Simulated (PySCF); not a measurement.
**H2NO (SMILES N[O]): levels of theory compared**

Aim: a comparison of 6 runs (UM06-2X/STO-3G, UPBE0/STO-3G, USVWN5/STO-3G, UMP2/STO-3G, UCCSD(T)/STO-3G, FCI/STO-3G) of H2NO. Input form: a Python script.

The results are computed with PySCF 2.14.0.

12 further runs of the same task are left out: 3 that didn't finish, 9 set aside as unsound or not needed.

### Step 1. The molecule

The species is H2NO (4 atoms), meant as a doublet with charge 0. As SMILES, `N[O]`. The N1–H4 distance was set to 2.847 Å, away from the relaxed value. At this shape a bond of the SMILES string is far longer than usual.

Bond lengths: N1–O2 1.277 Å, N1–H3 1.017 Å. Angles: O2–N1–H3 118.4°.

### Step 2. The energy at UM06-2X/STO-3G (run 1)

mol.xyz

```xyz
4
H2NO
N     -0.364841     1.534999     0.890722
O      0.454599     1.851119     1.818072
H     -1.318141     1.884399     0.948182
H      0.179190    -0.788850    -0.662160
```

input.py

```python
from pyscf import gto, dft

molecule = gto.M(
    atom='mol.xyz',
    verbose=3,
    basis='sto-3g',
    spin=1,
    max_memory=1860,
)

mf = dft.UKS(molecule)
mf.xc = 'm06-2x'
mf.conv_tol = 1e-10
mf.grids.level = 5
mf.kernel()
if not mf.converged:
    mf = mf.newton().run(mf.mo_coeff, mf.mo_occ)

energy = mf.e_tot
print('E(%s) = %.9f' % ('M06-2X', energy))
```

Launch:

```bash
OMP_NUM_THREADS=1 python input.py
```

What it wrote:

```text
converged SCF energy = -129.148206531039  <S^2> = 0.75037434  2S+1 = 2.0003743
E(M06-2X) = -129.148206531
```

It took 6 s on 1 thread of Arm Neoverse V1, shared host; peak memory 0.18 GiB.

### Step 3. The energy at UPBE0/STO-3G (run 2)

input.xyz

```xyz
4

N     -0.364841     1.534999     0.890722
O      0.454599     1.851119     1.818072
H     -1.318141     1.884399     0.948182
H      0.179190    -0.788850    -0.662160
```

run.py

```python
from pyscf import gto, dft

molecule = gto.M(
    atom='input.xyz',
    charge=0,
    max_memory=1860,
    spin=1,
    verbose=4,
    basis='sto-3g',
)

calc0 = dft.UKS(molecule, xc='pbe0')
calc0.conv_tol = 1e-10
calc0.grids.level = 5
calc0.kernel()
if not calc0.converged:
    calc0 = calc0.newton().run(calc0.mo_coeff, calc0.mo_occ)

e_final = calc0.e_tot
print(f'total energy: {e_final:.8f} hartree')
```

Launch:

```bash
OMP_NUM_THREADS=1 python run.py
```

What it wrote:

```text
PySCF version 2.14.0

[... 109 lines left out ...]
converged SCF energy = -129.03582567623  <S^2> = 0.75008024  2S+1 = 2.0000802
total energy: -129.03582568 hartree
```

Run time: 3.3 s. Hardware: 1 thread of Arm Neoverse V1, shared host; peak memory 0.18 GiB.

Runs 3 to 4 aren't shown in full; the table further down has their settings and results.

### Step 4. A single-point energy at UCCSD(T)/STO-3G (run 5)

input.py

```python
from pyscf import gto, scf, cc

mol = gto.M(
    atom='''
N     -0.364841     1.534999     0.890722
O      0.454599     1.851119     1.818072
H     -1.318141     1.884399     0.948182
H      0.179190    -0.788850    -0.662160
''',
    spin=1,
    max_memory=1860,
    verbose=4,
    charge=0,
    basis='sto-3g',
)

mf = scf.UHF(mol)
mf.conv_tol = 1e-10
mf.kernel()
if not mf.converged:
    mf = mf.newton().run(mf.mo_coeff, mf.mo_occ)

mycc = cc.CCSD(mf, frozen=2)
mycc.kernel()
e_t = mycc.ccsd_t()
etot = mycc.e_tot + e_t
print('E = %.10f Eh' % etot)
```

Launch:

```bash
OMP_NUM_THREADS=1 python input.py
```

What it wrote:

```text
PySCF version 2.14.0

[... 116 lines left out ...]
converged SCF energy = -128.514072146565  <S^2> = 0.75002734  2S+1 = 2.0000273
[... 12 lines left out ...]
Init t2, MP2 energy = -0.13490114981435
[... 24 lines left out ...]
UCCSD converged
[... 2 lines left out ...]
E = -128.6735116234 Eh
```

Wall time 0.99 s (1 thread of Arm Neoverse V1, shared host); peak memory 0.1 GiB.

### Step 5. A single-point energy at FCI/STO-3G (run 6)

input.py

```python
from pyscf import gto, scf, mcscf

molecule = gto.M(
    atom='''
N     -0.689450     2.900728     1.683221
O      0.859068     3.498108     3.435658
H     -2.490925     3.560998     1.791804
H      0.338620    -1.490710    -1.251301
''',
    verbose=4,
    basis='sto-3g',
    unit='bohr',
    charge=0,
    spin=1,
    max_memory=1860,
)

hf = scf.ROHF(molecule)
hf.conv_tol = 1e-10
hf.kernel()
if not hf.converged:
    hf = hf.newton().run(hf.mo_coeff, hf.mo_occ)

cas = mcscf.CASCI(hf, hf.mo_coeff.shape[-1] - 2, (molecule.nelec[0] - 2, molecule.nelec[1] - 2))  # full CI above the frozen core
cas.fix_spin_(ss=0.75)
cas.kernel()
e_final = cas.e_tot
print(f'total energy: {e_final:.8f} hartree')
```

Launch:

```bash
OMP_NUM_THREADS=1 python input.py
```

What it wrote:

```text
PySCF version 2.14.0

[... 70 lines left out ...]
converged SCF energy = -128.514072500156
[... 1 line left out ...]
******** <class 'pyscf.mcscf.casci.CASCI'> ********
CAS (7e+6e, 10o), ncore = 2, nvir = 0
natorb = False
canonicalization = True
sorting_mo_energy = False
******** <class 'pyscf.fci.addons.SpinPenaltyFCISolver'> ********
max. cycles = 200
conv_tol = 1e-08
davidson only = True
linear dependence = 1e-12
level shift = 0.001
max iter space = 12
nroots = 1
pspace_size = 400
spin = None
Density matrix diagonal elements [1.99144042 1.98631618 1.98146888 1.98097842 1.84642138 1.97490644
 1.00002636 0.16872213 0.03483891 0.03488089]
CASCI converged
CASCI E = -128.675137643580  E(CI) = -44.5891647507407  S^2 = 0.7500000
total energy: -128.67513764 hartree
```

Run time: 1.9 s. Hardware: 1 thread of Arm Neoverse V1, shared host; peak memory 0.12 GiB.

### Step 6. All runs side by side

| run | level | integration grid | frozen core orbitals | energy (Eh) | dipole moment (D) of the reference | HOMO energy (eV) | LUMO energy (eV) | wall time |
| --- | --- | --- | --- | --- | --- | --- | --- | --- |
| 1 | UM06-2X/STO-3G | 5 | – | -129.148207 | 1.57 | -5.59 | 1.67 | 6 s |
| 2 | UPBE0/STO-3G | 5 | – | -129.035826 | 1.55 | -3.78 | 0.10 | 3.3 s |
| 3 | USVWN5/STO-3G | 5 | – | -128.132428 | 1.54 | -1.85 | -0.85 | 2 s |
| 4 | UMP2/STO-3G | – | 2 | -128.648973 | 1.65 | -8.97 | 5.52 | 0.87 s |
| 5 | UCCSD(T)/STO-3G | – | 2 | -128.673512 | 1.65 | -8.97 | 5.52 | 0.99 s |
| 6 | FCI/STO-3G | – | 2 | -128.675138 | 1.65 | – | – | 1.9 s |

### Step 7. Outcome

```
                                          quantity          value
                               run 6: total energy  -128.67514 Eh
       run 6: dipole moment (Hartree–Fock density)         1.65 D
run 6: correlation energy (2 core orbitals frozen)     -161.1 mEh
```

**Reading.** Against full CI in this basis: UMP2 +26.2 mEh; UCCSD(T) +1.6 mEh. Over runs 1, 2, 3 the dipole moment (its size) runs from 1.54 D (USVWN5/STO-3G) to 1.57 D (UM06-2X/STO-3G). Totals of different functionals can't be ranked against each other. In runs 1, 2, 3, 4, 5, 6 the basis is minimal, so the values are rough. Spin contamination of the reference: run 3 ⟨S²⟩ = 1.24. All runs together took 15 s, the longest 6 s.
